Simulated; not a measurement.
**Nudged elastic band run: CH₃OS, charge -1**

Input:

```yaml
crystal:
  periodic: [false, false, false]
  atoms:
    - { symbol: O, position_ang: [0.657733, -0.241983, -1.661127] }
    - { symbol: C, position_ang: [0.132266, -0.651882, -0.636597] }
    - { symbol: S, position_ang: [-0.908286, 1.139732, 1.20389] }
    - { symbol: H, position_ang: [0.704866, -0.878016, 0.275634] }
    - { symbol: H, position_ang: [-0.918426, -0.983048, -0.605355] }
    - { symbol: H, position_ang: [0.331858, 1.615187, 1.423555] }
total_charge: -1
basis:
  gaussian: { orbitals: def2-TZVP }
hamiltonian:
  xc: b3lyp
  dispersion: d4
neb:
  order_check: false
  images: 5
  f_tol: 0.05
  max_iterations: 60
  final_atoms:
    - { symbol: O, position_ang: [0.78100958, 0.5472674, -0.70813702] }
    - { symbol: C, position_ang: [-0.11819014, -0.36797049, -0.01572438] }
    - { symbol: S, position_ang: [-0.97256371, 0.42382919, 1.36096046] }
    - { symbol: H, position_ang: [0.49161559, -1.21635958, 0.32392396] }
    - { symbol: H, position_ang: [-0.82736799, -0.74498625, -0.76533258] }
    - { symbol: H, position_ang: [0.64550768, 1.35820973, -0.19569044] }
  initial_path:
    images:
      - { positions_ang: [[0.657733, -0.241983, -1.661127], [0.132266, -0.651882, -0.636597], [-0.908286, 1.139732, 1.20389], [0.704866, -0.878016, 0.275634], [-0.918426, -0.983048, -0.605355], [0.331858, 1.615187, 1.423555]] }
      - { positions_ang: [[0.67735264, -0.06203251, -1.48613674], [0.11950883, -0.53627108, -0.50642524], [-0.82108241, 1.08820106, 1.23265584], [0.6859886, -0.90429733, 0.33998257], [-0.91487996, -0.90243091, -0.55873238], [0.25312329, 1.31682078, 0.97865595]] }
      - { positions_ang: [[0.69697228, 0.11791798, -1.31114648], [0.10675167, -0.42066017, -0.37625348], [-0.73387881, 1.03667013, 1.26142168], [0.66711119, -0.93057867, 0.40433114], [-0.91133392, -0.82181383, -0.51210976], [0.17438859, 1.01845456, 0.53375689]] }
      - { positions_ang: [[0.71659192, 0.29786846, -1.13615621], [0.0939945, -0.30504925, -0.24608171], [-0.64667522, 0.98513919, 1.29018752], [0.64823379, -0.95686, 0.46867971], [-0.90778787, -0.74119674, -0.46548715], [0.09565388, 0.72008834, 0.08885784]] }
      - { positions_ang: [[0.73806447, 0.38100144, -0.99348315], [0.02326629, -0.326023, -0.16929593], [-0.75530471, 0.79803586, 1.3137785], [0.59602772, -1.04335986, 0.4204278], [-0.88098125, -0.74245991, -0.56543562], [0.27893848, 0.93279547, -0.00599159]] }
      - { positions_ang: [[0.75953703, 0.46413442, -0.85081008], [-0.04746193, -0.34699675, -0.09251016], [-0.86393421, 0.61093252, 1.33736948], [0.54382165, -1.12985972, 0.37217588], [-0.85417462, -0.74372308, -0.6653841], [0.46222308, 1.1455026, -0.10084102]] }
      - { positions_ang: [[0.78100958, 0.5472674, -0.70813702], [-0.11819014, -0.36797049, -0.01572438], [-0.97256371, 0.42382919, 1.36096046], [0.49161559, -1.21635958, 0.32392396], [-0.82736799, -0.74498625, -0.76533258], [0.64550768, 1.35820973, -0.19569044]] }
```

Launched with:

```bash
$ dft run input.yaml --threads 2 --pin off --max-ram 3072MiB --backend cpu --events-out ev --progress --plain --runs-dir out
```

Output, in part (warnings, iteration lines):

```
NEB end point (image 0): max|allowed force component| = 1.328e-2 eV/Å (the criterion of neb.relax_end_points is 1.000e-2)
NEB end point (image 6): max|allowed force component| = 1.244e-2 eV/Å (the criterion of neb.relax_end_points is 1.000e-2)
NEB iter   1: max|band force component| = 9.305e0 eV/Å  barrier→ = 2.8684 eV  barrier← = 3.0054 eV  Δτ_max = 0.1991 Å  (190 SCF iters)
NEB iter   2: max|band force component| = 3.560e0 eV/Å  barrier→ = 2.1014 eV  barrier← = 2.2384 eV  Δτ_max = 0.2000 Å  (181 SCF iters)
NEB iter   3: max|band force component| = 4.307e0 eV/Å  barrier→ = 1.9472 eV  barrier← = 2.0842 eV  Δτ_max = 0.1000 Å  (185 SCF iters)
NEB iter   4: max|band force component| = 3.727e0 eV/Å  barrier→ = 1.6331 eV  barrier← = 1.7702 eV  Δτ_max = 0.1006 Å  (161 SCF iters)
NEB iter   5: max|band force component| = 2.082e0 eV/Å  barrier→ = 1.2274 eV  barrier← = 1.3644 eV  Δτ_max = 0.1002 Å  (181 SCF iters)
NEB iter   6: max|band force component| = 2.259e0 eV/Å  barrier→ = 1.0060 eV  barrier← = 1.1431 eV  Δτ_max = 0.0500 Å  (159 SCF iters)
NEB iter   7: max|band force component| = 1.981e0 eV/Å  barrier→ = 0.9312 eV  barrier← = 1.0682 eV  Δτ_max = 0.0504 Å  (159 SCF iters)
NEB iter   8: max|band force component| = 1.411e0 eV/Å  barrier→ = 0.8909 eV  barrier← = 1.0280 eV  Δτ_max = 0.0509 Å  (160 SCF iters)
NEB iter   9: max|band force component| = 1.173e0 eV/Å  barrier→ = 0.8592 eV  barrier← = 0.9962 eV  Δτ_max = 0.0996 Å  (162 SCF iters)
NEB iter  10: max|band force component| = 9.845e-1 eV/Å  barrier→ = 0.8222 eV  barrier← = 0.9592 eV  Δτ_max = 0.0984 Å  (161 SCF iters)
NEB iter  11: max|band force component| = 8.315e-1 eV/Å  barrier→ = 0.8050 eV  barrier← = 0.9420 eV  Δτ_max = 0.0992 Å  (158 SCF iters)
NEB iter  12: max|band force component| = 6.858e-1 eV/Å  barrier→ = 0.7481 eV  barrier← = 0.8851 eV  Δτ_max = 0.0989 Å  (160 SCF iters)
NEB iter  13: max|band force component| = 1.934e0 eV/Å  barrier→ = 0.7169 eV  barrier← = 0.8540 eV  CI = image 5  Δτ_max = 0.0995 Å  (159 SCF iters)
NEB iter  14: max|band force component| = 1.183e0 eV/Å  barrier→ = 1.0257 eV  barrier← = 1.1627 eV  CI = image 5  Δτ_max = 0.1015 Å  (169 SCF iters)
NEB iter  15: max|band force component| = 1.831e0 eV/Å  barrier→ = 1.1199 eV  barrier← = 1.2569 eV  CI = image 5  Δτ_max = 0.0504 Å  (169 SCF iters)
NEB iter  16: max|band force component| = 5.391e-1 eV/Å  barrier→ = 1.1105 eV  barrier← = 1.2475 eV  CI = image 5  Δτ_max = 0.0996 Å  (162 SCF iters)
NEB iter  17: max|band force component| = 2.640e0 eV/Å  barrier→ = 1.1074 eV  barrier← = 1.2444 eV  CI = image 5  Δτ_max = 0.0508 Å  (177 SCF iters)
NEB iter  18: max|band force component| = 8.104e-1 eV/Å  barrier→ = 1.1062 eV  barrier← = 1.2433 eV  CI = image 5  Δτ_max = 0.0999 Å  (165 SCF iters)
NEB iter  19: max|band force component| = 2.978e-1 eV/Å  barrier→ = 1.1058 eV  barrier← = 1.2428 eV  CI = image 5  Δτ_max = 0.1969 Å  (167 SCF iters)
NEB iter  20: max|band force component| = 5.205e0 eV/Å  barrier→ = 1.1057 eV  barrier← = 1.2428 eV  CI = image 5  Δτ_max = 0.1012 Å  (167 SCF iters)
NEB iter  21: max|band force component| = 1.777e0 eV/Å  barrier→ = 1.1057 eV  barrier← = 1.2427 eV  CI = image 5  Δτ_max = 0.1995 Å  (170 SCF iters)
NEB iter  22: max|band force component| = 4.050e0 eV/Å  barrier→ = 1.1057 eV  barrier← = 1.2427 eV  CI = image 5  Δτ_max = 0.1047 Å  (177 SCF iters)
NEB iter  23: max|band force component| = 2.025e0 eV/Å  barrier→ = 1.1057 eV  barrier← = 1.2427 eV  CI = image 5  Δτ_max = 0.1014 Å  (179 SCF iters)
NEB iter  24: max|band force component| = 4.876e-1 eV/Å  barrier→ = 1.1056 eV  barrier← = 1.2427 eV  CI = image 5  Δτ_max = 0.1974 Å  (169 SCF iters)
NEB iter  25: max|band force component| = 4.424e0 eV/Å  barrier→ = 1.1056 eV  barrier← = 1.2427 eV  CI = image 5  Δτ_max = 0.0987 Å  (172 SCF iters)
NEB iter  26: max|band force component| = 1.558e0 eV/Å  barrier→ = 1.1056 eV  barrier← = 1.2427 eV  CI = image 5  Δτ_max = 0.2000 Å  (179 SCF iters)
NEB iter  27: max|band force component| = 2.577e0 eV/Å  barrier→ = 1.1056 eV  barrier← = 1.2427 eV  CI = image 5  Δτ_max = 0.1014 Å  (179 SCF iters)
NEB iter  28: max|band force component| = 1.533e0 eV/Å  barrier→ = 1.1056 eV  barrier← = 1.2427 eV  CI = image 5  Δτ_max = 0.2000 Å  (163 SCF iters)
NEB iter  29: max|band force component| = 1.840e0 eV/Å  barrier→ = 1.1056 eV  barrier← = 1.2427 eV  CI = image 5  Δτ_max = 0.1018 Å  (173 SCF iters)
NEB iter  30: max|band force component| = 1.652e0 eV/Å  barrier→ = 1.1056 eV  barrier← = 1.2427 eV  CI = image 5  Δτ_max = 0.0501 Å  (168 SCF iters)
NEB iter  31: max|band force component| = 8.249e-1 eV/Å  barrier→ = 1.1056 eV  barrier← = 1.2427 eV  CI = image 5  Δτ_max = 0.1002 Å  (165 SCF iters)
NEB iter  32: max|band force component| = 6.479e-1 eV/Å  barrier→ = 1.1056 eV  barrier← = 1.2427 eV  CI = image 5  Δτ_max = 0.0990 Å  (163 SCF iters)
NEB iter  33: max|band force component| = 2.640e0 eV/Å  barrier→ = 1.1056 eV  barrier← = 1.2427 eV  CI = image 5  Δτ_max = 0.0512 Å  (168 SCF iters)
NEB iter  34: max|band force component| = 9.128e-1 eV/Å  barrier→ = 1.1056 eV  barrier← = 1.2427 eV  CI = image 5  Δτ_max = 0.1013 Å  (165 SCF iters)
NEB iter  35: max|band force component| = 7.826e-1 eV/Å  barrier→ = 1.1056 eV  barrier← = 1.2427 eV  CI = image 5  Δτ_max = 0.0578 Å  (166 SCF iters)
NEB iter  36: max|band force component| = 5.580e-1 eV/Å  barrier→ = 1.1056 eV  barrier← = 1.2427 eV  CI = image 5  Δτ_max = 0.0902 Å  (166 SCF iters)
NEB iter  37: max|band force component| = 1.893e0 eV/Å  barrier→ = 1.1056 eV  barrier← = 1.2427 eV  CI = image 5  Δτ_max = 0.0466 Å  (166 SCF iters)
NEB iter  38: max|band force component| = 4.209e-1 eV/Å  barrier→ = 1.1056 eV  barrier← = 1.2427 eV  CI = image 5  Δτ_max = 0.0597 Å  (166 SCF iters)
NEB iter  39: max|band force component| = 1.732e-1 eV/Å  barrier→ = 1.1056 eV  barrier← = 1.2427 eV  CI = image 5  Δτ_max = 0.0889 Å  (165 SCF iters)
NEB iter  40: max|band force component| = 1.403e0 eV/Å  barrier→ = 1.1056 eV  barrier← = 1.2427 eV  CI = image 5  Δτ_max = 0.0406 Å  (174 SCF iters)
NEB iter  41: max|band force component| = 3.988e-1 eV/Å  barrier→ = 1.1056 eV  barrier← = 1.2427 eV  CI = image 5  Δτ_max = 0.0703 Å  (168 SCF iters)
NEB iter  42: max|band force component| = 2.977e-1 eV/Å  barrier→ = 1.1056 eV  barrier← = 1.2427 eV  CI = image 5  Δτ_max = 0.0761 Å  (167 SCF iters)
NEB iter  43: max|band force component| = 2.554e-1 eV/Å  barrier→ = 1.1056 eV  barrier← = 1.2427 eV  CI = image 5  Δτ_max = 0.0902 Å  (167 SCF iters)
NEB iter  44: max|band force component| = 1.428e0 eV/Å  barrier→ = 1.1056 eV  barrier← = 1.2427 eV  CI = image 5  Δτ_max = 0.0452 Å  (163 SCF iters)
NEB iter  45: max|band force component| = 4.924e-1 eV/Å  barrier→ = 1.1056 eV  barrier← = 1.2427 eV  CI = image 5  Δτ_max = 0.0898 Å  (168 SCF iters)
NEB iter  46: max|band force component| = 1.604e0 eV/Å  barrier→ = 1.1056 eV  barrier← = 1.2427 eV  CI = image 5  Δτ_max = 0.0458 Å  (172 SCF iters)
NEB iter  47: max|band force component| = 5.727e-1 eV/Å  barrier→ = 1.1056 eV  barrier← = 1.2427 eV  CI = image 5  Δτ_max = 0.0910 Å  (165 SCF iters)
NEB iter  48: max|band force component| = 1.080e0 eV/Å  barrier→ = 1.1056 eV  barrier← = 1.2427 eV  CI = image 5  Δτ_max = 0.0452 Å  (165 SCF iters)
NEB iter  49: max|band force component| = 6.369e-1 eV/Å  barrier→ = 1.1056 eV  barrier← = 1.2427 eV  CI = image 5  Δτ_max = 0.0453 Å  (165 SCF iters)
NEB iter  50: max|band force component| = 1.622e-1 eV/Å  barrier→ = 1.1056 eV  barrier← = 1.2427 eV  CI = image 5  Δτ_max = 0.0901 Å  (167 SCF iters)
NEB iter  51: max|band force component| = 1.234e0 eV/Å  barrier→ = 1.1056 eV  barrier← = 1.2427 eV  CI = image 5  Δτ_max = 0.0452 Å  (165 SCF iters)
NEB iter  52: max|band force component| = 4.511e-1 eV/Å  barrier→ = 1.1056 eV  barrier← = 1.2427 eV  CI = image 5  Δτ_max = 0.0450 Å  (167 SCF iters)
NEB iter  53: max|band force component| = 6.200e-1 eV/Å  barrier→ = 1.1056 eV  barrier← = 1.2427 eV  CI = image 5  Δτ_max = 0.0228 Å  (166 SCF iters)
NEB iter  54: max|band force component| = 1.731e-1 eV/Å  barrier→ = 1.1056 eV  barrier← = 1.2427 eV  CI = image 5  Δτ_max = 0.0452 Å  (167 SCF iters)
NEB iter  55: max|band force component| = 1.205e0 eV/Å  barrier→ = 1.1056 eV  barrier← = 1.2427 eV  CI = image 5  Δτ_max = 0.0227 Å  (166 SCF iters)
NEB iter  56: max|band force component| = 4.269e-1 eV/Å  barrier→ = 1.1056 eV  barrier← = 1.2427 eV  CI = image 5  Δτ_max = 0.0452 Å  (167 SCF iters)
NEB iter  57: max|band force component| = 1.208e-1 eV/Å  barrier→ = 1.1056 eV  barrier← = 1.2427 eV  CI = image 5  Δτ_max = 0.0891 Å  (169 SCF iters)
NEB iter  58: max|band force component| = 8.437e-1 eV/Å  barrier→ = 1.1056 eV  barrier← = 1.2427 eV  CI = image 5  Δτ_max = 0.0448 Å  (168 SCF iters)
NEB iter  59: max|band force component| = 9.737e-1 eV/Å  barrier→ = 1.1056 eV  barrier← = 1.2427 eV  CI = image 5  Δτ_max = 0.0212 Å  (167 SCF iters)
NEB iter  60: max|band force component| = 7.578e-1 eV/Å  barrier→ = 1.1056 eV  barrier← = 1.2427 eV  CI = image 5  Δτ_max = 0.0448 Å  (169 SCF iters)
Error: NEB band did not converge after 60 iterations: max|band force component| = 7.58e-1 eV/Å (threshold 5.0e-2); raise `neb.max_iterations` in a new run, which can start from the last band evaluated (`neb.initial_path`, with `crystal.atoms` and `neb.final_atoms` set to its first and last images), …
```

It did not converge within its limit. The band didn't meet its force threshold, so its energies are provisional: the largest band force was still 0.76 eV/Å, and over the last iterations the top stayed at 1.11 eV. The orbitals stay closed-shell, which can raise the energy where a bond breaks towards radicals; this wasn't checked here. Limits of this set-up: an anion without diffuse functions.

Final band (atoms are numbered from 1 in the order of the input):

```csv
image,path coordinate (Å),energy (kJ/mol),S3–H6 (Å),O1–H6 (Å),C2–S3 (Å)
0,0.00,0.0,1.35,3.62,2.77
1,0.47,1.1,1.34,3.27,2.70
2,0.94,4.0,1.34,3.21,2.79
3,1.43,6.1,1.34,2.61,2.56
4,1.91,38.7,1.35,2.03,2.22
5,2.39,106.7,1.53,1.46,1.90
6,3.13,-13.2,2.43,0.97,1.80
```

Time of the run: 5.9 min on 2 threads of AMD EPYC 7B13 (Zen 3) (shared host), peak memory 0.2 GiB.
